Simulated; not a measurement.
Input file for the program: R-wB97M-V/def2-TZVPP on C3H6 (SMILES C=CC), a point of a torsion scan.

Input:
```yaml
crystal:
  periodic: [false, false, false]
  atoms:
    - {symbol: C, position_ang: [0.54736820, -1.08821415, 1.48035586]}
    - {symbol: C, position_ang: [0.25499414, -0.25226327, 0.50209575]}
    - {symbol: C, position_ang: [-1.13297089, 0.04004336, 0.03074405]}
    - {symbol: H, position_ang: [-0.21646661, -1.65772891, 1.98487765]}
    - {symbol: H, position_ang: [1.55899323, -1.25227093, 1.80998292]}
    - {symbol: H, position_ang: [1.04272915, 0.31171356, 0.01912538]}
    - {symbol: H, position_ang: [-1.54262923, 0.88263669, 0.58942182]}
    - {symbol: H, position_ang: [-1.14223696, 0.29380086, -1.02641288]}
    - {symbol: H, position_ang: [-1.78607886, -0.81411528, 0.19884671]}
basis:
  gaussian:
    orbitals: def2-TZVPP
hamiltonian:
  xc: {name: wB97M-V}
scf: {lower_state_search: off}
```

Give the final energy of this run.

-117.8762 hartree.
